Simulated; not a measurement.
## Two structures, one formula

Two relaxed structures of C2H4OS, closed shell (PBE0-D4/def2-TZVP; forces vanish, vibrations not checked).

A:

```
atom    x (Å)    y (Å)    z (Å)
  C1   0.4540  -0.1740  -0.5015
  O2  -1.1156   0.2566   1.2690
  C3  -0.4506  -0.5207   0.6456
  S4   0.4983   1.5761  -0.9191
  H5  -0.3814   1.9163   0.0421
  H6   0.1259  -0.7704  -1.3604
  H7   1.4552  -0.5367  -0.2429
  H8  -0.4636  -1.6027   0.8904
```

B:

```
8
angstrom
C 0.2569 0.7510 -0.4945
O -0.4768 0.1178 0.5629
C -0.4542 -1.1541 0.8184
S 0.4859 -2.2411 -0.1129
H 0.0146 1.8089 -0.4293
H -0.0571 0.3544 -1.4617
H 1.3288 0.6033 -0.3511
H 1.1501 -1.5632 -1.0931
```

Basis: def2-TZVPP; cores frozen in the correlated methods. B3LYP uses VWN-RPA correlation.

Task: Which structure is lower at CCSD(T), and by how much? (To be estimated.)

Result: Computed: A, by 51.54 kcal/mol (electronic energy, against the other). By their contacts, A is C₂H₄OS (O=CCS) and B is C₂H₄OS ([CH3][O][C][SH]).

All methods give the same order:

```csv
method,E(B) − E(A) (kcal/mol)
PBE-D4,49.23
r2SCAN-D4,50.06
PBE0-D4,51.89
B3LYP-D4,49.93
wB97M-V,51.10
HF,51.93
MP2,56.00
CCSD,52.52
CCSD(T),51.54
```

No T1 diagnostic of these runs exceeds 0.019. The restricted Hartree–Fock reference is unstable towards an unrestricted one at one or more of these structures.

Labels in which every atom is bracketed show which atoms are joined, not bond orders.

For scale, one of the runs: CCSD(T)/def2-TZVPP, 191 basis functions, launched by `dft run in.yaml --threads 2 --pin off --events-out ev --progress --plain --max-ram 4352MiB`. The run took 70 s on 2 CPU threads of an Arm Neoverse V2 (shared host), with 2.1 GiB of host memory at its peak.
